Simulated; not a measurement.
Input file:

```yaml
crystal:
  periodic: [false, false, false]
  atoms:
    - {symbol: Ti, position_ang: [-0.015433, -0.009008, 1.796467]}
    - {symbol: C, position_ang: [-0.016266, -0.025151, -0.313340]}
    - {symbol: O, position_ang: [0.031698, 0.034159, -1.483127]}
basis:
  gaussian: {orbitals: STO-3G}
total_charge: 1
magnetization: {spin_polarized: false, initial_magnetization: 3}
hamiltonian: {xc: {name: PBE}}
correlation: {method: ccsdt_q_b, electrons: all}
accuracy: high
scf: {lower_state_search: off}
```

```sh
$ dft run in.yaml --threads 1 --pin off --events-out ev --progress --plain --max-ram 2393MiB
```

Log:

```
these checks for a lower state are left out or cut short: stability, starts, cluster_reference, orbital_swaps, neighbouring_geometries, increment
553 factors; integrals over basis functions are off by at most 3.4e-9 eV
mean field evaluation 1: about -25874.8507 eV, gradient 4.8e1 eV
mean field evaluation 2: about -25874.8346 eV, gradient 4.8e1 eV
mean field evaluation 4: about -25870.6397 eV, gradient 5.3e1 eV
mean field evaluation 8: about -25898.2606 eV, gradient 6.1e0 eV
mean field evaluation 16: about -25898.6708 eV, gradient 1.0e-2 eV
mean field -25898.67077997 eV, -951.7585964144 hartree, gradient 7.5e-8 eV, S^2 3.750000; 0 other end points of the search recorded, 0 dependent functions left out
reference -25869.65052303 eV, -950.6921216424 hartree; 19, 16 occupied and 9, 12 virtual orbitals, 553 factors
second order -6.14242512 eV of doubles, -0.53415784 eV of singles
Error: with its amplitudes the run needs 2.47 GiB of memory by its plan, which may be too low or too high, and 2.33 GiB are given
refused for memory
```

The run gave no result to rely on (out of memory).

Ran on 1 thread of Arm Neoverse V2, shared host: 52 s wall, 0.45 GiB peak host memory.
